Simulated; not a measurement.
C3H3F3 can be A, `C=C(F)C(F)F`, or B, `F/C=C/C(F)F`.

Computed with an electronic-structure code on PBE0-D4/def2-TZVP structures; ΔE is electronic, products minus reactants. CBS: MP2 limit from def2 TZ/QZ plus the TZ coupled-cluster correction, frozen cores. DFT in def2-TZVPP. One conformer a species, not always the lowest.

(1) Which isomer does CCSD(T)/CBS put lower? Give the gap. (Estimate.)

(2) Give E(B) − E(A) in kJ/mol with CCSD(T)/def2-TZVPP, ωB97M-V, PBE-D4, CCSD/def2-TZVPP, B2PLYP, PBE0-D4, CCSD(T)/def2-SVP. (Estimate.)

(3) Does the order hold for the free energy at 298.15 K (harmonic terms from PBE0-D4)? (An estimate is asked.)

Largest T1 diagnostic: 0.012.

Answers

(1) The program gave: B, by 0.2 kJ/mol. So small a gap doesn't settle the order.

(2) Computed: CCSD(T)/def2-TZVPP 0.1, ωB97M-V 0.1, PBE-D4 -1.0, CCSD/def2-TZVPP -0.2, B2PLYP -1.2, PBE0-D4 -0.9, CCSD(T)/def2-SVP 0.1. None reverses the order clearly.

(3) The calculation gave: Too close to call: G(B) − G(A) = +0.4 kJ/mol, for one conformer each.

Leaving LDA and LC-ωPBE aside and taking each functional with its dispersion term where it has one, the values, not all of them listed here, spread over 2.2 kJ/mol, from B2PLYP to B97M-V.

Wall-clock times of runs on species here (9 atoms): LC-wPBE/def2-TZVPP single point (2 runs), 1.6 to 1.9 s each; CCSD(T)/def2-TZVPP single point (2 runs), 2 to 2.5 min each. They ran on 4 threads of Arm Neoverse V1 or Arm Neoverse V2. The hosts were shared, so the times are rough. The program was a development build.
